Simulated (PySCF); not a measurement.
Match each property card to its molecule.

Structures:
1. `O=CC1=CC=C(C=O)C=C1`
2. `O=C(C1CC1)N(C)C`
3. `[CH]#[Cr]([F])([F])[F]`
4. `CO(C)->B(Cl)(Cl)Cl`
5. `C#Cc1ccccc1`

Card P (geometry PBE0-D3(BJ)/def2-SVP):
- Rotational constants A, B, C: 4.058, 4.052, 3.287 GHz
- Static isotropic polarisability (PBE0/def2-SVPD): 42.2 au
- Strongest line among the 15 lowest singlet transitions (TDDFT PBE0/def2-SVPD): S10 at 6.16 eV (201 nm, f = 0.072)
- Largest of the computed one-bond spin–spin couplings (means over like bonds) (PBE/pcJ-1 (pcSseg-1 on Cr)): 13C–1H +178.1 Hz
- Vertical ionisation energy (ΔSCF PBE0/def2-SVPD): 11.46 eV
- Dipole moment (PBE0/def2-SVPD): 2.88 D
- HOMO energy (PBE0/def2-SVPD): -9.08 eV

Card Q (geometry PBE0-D3(BJ)/def2-SVP):
* Rotational constants A, B, C: 4.848, 0.703, 0.614 GHz
* Static isotropic polarisability (CAM-B3LYP/def2-SVPD): 102.0 au
* Strongest line among the 6 lowest singlet transitions (TDDFT CAM-B3LYP/def2-SVPD): S4 at 4.97 eV (250 nm, f = 0.432)
* Lowest singlet excitation (TDDFT CAM-B3LYP/def2-SVPD): 3.70 eV (335 nm, f = 0.000)
* Point group: C2h

Card R (geometry PBE0-D3(BJ)/def2-SVP):
* Rotational constants A, B, C: 1.389, 1.299, 1.147 GHz
* Static isotropic polarisability (wB97X-D/def2-SVPD): 84.1 au
* Lowest triplet excitation (Tamm–Dancoff) (TDA wB97X-D/def2-SVPD): 7.86 eV
* 13C chemical shifts (computed TMS as zero) by class (GIAO PBE0/pcSseg-1): 62.1 (2 C) ppm
* Vertical ionisation energy (ΔSCF wB97X-D/def2-SVPD): 10.38 eV
* Core binding energies (ΔSCF SCAN, pcX-2 on the ionised atom, pcseg-1 elsewhere, spin-free X2C, 2p3/2 from a spin–orbit splitting computed afterwards within the 2p shell): B1s 199.1, Cl2p3/2 205.6 (×3), C1s 293.6 (×2), O1s 541.4, Cl1s 2828.2 (×3) eV
* Point group: Cs

Card S (geometry PBE0-D3(BJ)/def2-SVP):
- Rotational constants A, B, C: 4.007, 1.412, 1.152 GHz
- Static isotropic polarisability (CAM-B3LYP/def2-SVPD): 82.7 au
- Dipole moment (CAM-B3LYP/def2-SVPD): 3.71 D
- Lowest triplet excitation (Tamm–Dancoff) (TDA CAM-B3LYP/def2-SVPD): 5.16 eV
- Lowest singlet excitation (TDDFT CAM-B3LYP/def2-SVPD): 5.84 eV (212 nm, f = 0.000)
- 13C chemical shifts (computed TMS as zero) by class (GIAO PBE0/pcSseg-1): 174.3 (1 C), 34.9 (2 C), 10.5 (2 C), 9.8 (1 C) ppm

Card T (geometry PBE0-D3(BJ)/def2-SVP):
- Rotational constants A, B, C: 5.681, 1.527, 1.203 GHz
- Static isotropic polarisability (wB97X-D/def2-SVPD): 94.0 au
- Lowest singlet excitation (TDDFT wB97X-D/def2-SVPD): 5.18 eV (239 nm, f = 0.001)
- Largest of the computed one-bond spin–spin couplings (means over like bonds) (B3LYP/pcJ-1, spin–dipole term left out): 13C–1H +275.0, 13C–13C +200.5, 13C–1H +170.8 (×2), 13C–1H +167.9, 13C–1H +167.9 (×2), 13C–13C +99.2, 13C–13C +63.3 (×2), 13C–13C +62.4 (×2) Hz
- Vertical ionisation energy (ΔSCF wB97X-D/def2-SVPD): 8.74 eV
- Dipole moment (wB97X-D/def2-SVPD): 0.69 D
- 13C chemical shifts (computed TMS as zero) by class (GIAO HF/pcSseg-1): 142.9 (2 C), 137.4 (1 C), 134.7 (2 C), 129.4 (1 C), 89.6 (1 C), 79.0 (1 C) ppm

All species are isolated and taken at one optimised geometry, non-relativistic unless stated; the electronic structure was computed with PySCF and density fitting. NMR classes are plain means over equivalent atoms (diastereotopic ones count apart unless rotation or inversion swaps them), as if these changed places fast.

Question: Which card belongs to which structure?

Answer: P = 3, Q = 1, R = 4, S = 2, T = 5. What ties each card to its structure:
- 1 (card Q), C8H6O2, monoisotopic mass 134.0 u, 10 heavy atoms: point group C2h; an asymmetric top with C = 0.614 GHz, the lowest such constant on the cards; polarisability 102.0 au for 70 electrons.
- 2 (card S), C6H11NO, monoisotopic mass 113.1 u, 8 heavy atoms: 6 C in 4 classes; the least shielded carbon (174.3 ppm) is an amide carbonyl carbon; an asymmetric top with C = 1.152 GHz; polarisability 82.7 au for 62 electrons; dipole 3.71 D.
- 3 (card P), CHCrF3, monoisotopic mass 121.9 u, 5 heavy atoms: an oblate symmetric top (constants that symmetry makes equal differ by optimisation noise) with C = 3.287 GHz, the highest such constant on the cards; polarisability 42.2 au for 58 electrons; dipole 2.88 D.
- 4 (card R), C2H6BCl3O, monoisotopic mass 162.0 u, 7 heavy atoms: 2 C in 1 class; core lines of B, C, Cl and O; point group Cs; an asymmetric top with C = 1.147 GHz; polarisability 84.1 au for 82 electrons.
- 5 (card T), C8H6, monoisotopic mass 102.0 u, 8 heavy atoms: 8 C in 6 classes; the least shielded carbon (142.9 ppm) is an aromatic CH carbon; an asymmetric top with C = 1.203 GHz; polarisability 94.0 au for 54 electrons; dipole 0.69 D.

Time and hardware: 16 timed runs behind this (inputs of 6 to 19 atoms) took 8.2 s to 6.5 min of wall time each (median 72 s), on one thread of AMD EPYC (where recorded). Of these: HF/pcSseg-1 NMR shielding (14 atoms), 8.2 s; PBE/pcJ-1 Cr:pcSseg-1 indirect spin-spin coupling (6 atoms), 19 s; TDDFT PBE0/def2-SVPD (6 atoms), 49 s; B3LYP/pcJ-1 indirect spin-spin coupling (14 atoms), 51 s; TDDFT CAM-B3LYP/def2-SVPD (2 runs, 16 to 19 atoms), 2.4 to 3.9 min each; TDDFT wB97X-D/def2-SVPD (2 runs, 13 to 14 atoms), 98 s to 6.5 min each. This isn't a like-for-like benchmark. Some hosts were shared with other jobs.
